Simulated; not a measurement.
Elastic constant C44 (GPa) of 31 elemental metals, computed with PBEsol (plane waves, PAW) and with r²SCAN (plane waves, PAW). The set holds measured phases with no doubt noted on the run or the magnetic state but for the caveats below. 5 more of the class have both values but aren't in it, for one of these reasons: built or high-temperature cells, doubts on the run or the magnetic state, unlike cells, values of zero, layered or molecular crystals. Solids without a value at one level (not run, failed, or a magnetic order lost), or held back for tests, aren't counted.

Every twentieth of the way through the set, in order of the shift (worked out from unrounded values):

```tsv
solid	PBEsol	r²SCAN	shift (%)
fcc Sr	12.4	8.93	-28
double-hcp La	16.5	12.3	-26
fcc Pt	76.3	58.7	-23
fcc Au	39.6	31.7	-19.9
fcc Ag	55.8	45.7	-18.2
bcc Cs	1.48	1.23	-17.4
bcc Ba	11.3	9.36	-16.9
fcc Pb	20.2	17.1	-15.5
hcp Y	26.4	23.3	-11.9
fcc Rh	211	197	-6.5
hcp Re	174	164	-5.8
hcp Tc	149	140	-5.7
fcc Cu	95.9	93.7	-2.3
fcc Ir	283	277	-2.2
hcp Os	278	276	-0.8
bcc Na	6.54	6.49	-0.7
hcp Cd	15.9	16.6	+4.1
hcp Mg	19.3	22.2	+15.0
hcp Ti	43.0	51.7	+20
fcc Ca	14.3	17.4	+22
hcp Zr	22.2	34.4	+55
```

The shift from PBEsol to r²SCAN has a median of -5.8 %, and eight in ten lie between -23 % and +20 %; r²SCAN is the larger in 8 of 31. Each level is at its own cell, so the shift holds the change of volume too.

The program's runs of these crystals have no spin polarisation. Meta-GGA and hybrid levels favour moments, which can bear on fcc Pd, hcp Sc, fcc Pt, hcp Ti, hcp Y, fcc Rh.

Spin–orbit coupling is left out, also for the solids with elements from indium on (fcc Pt, hcp Os, bcc Ba, double-hcp La, hcp Tl, fcc Ir, hcp Re, bcc Cs, fcc Pb, fcc Au); its size isn't shown.

Each level is taken at its own relaxed cell. The program's density-functional and Hartree–Fock values are scalar-relativistic unless marked +SOC, with PAW data made under PBE.
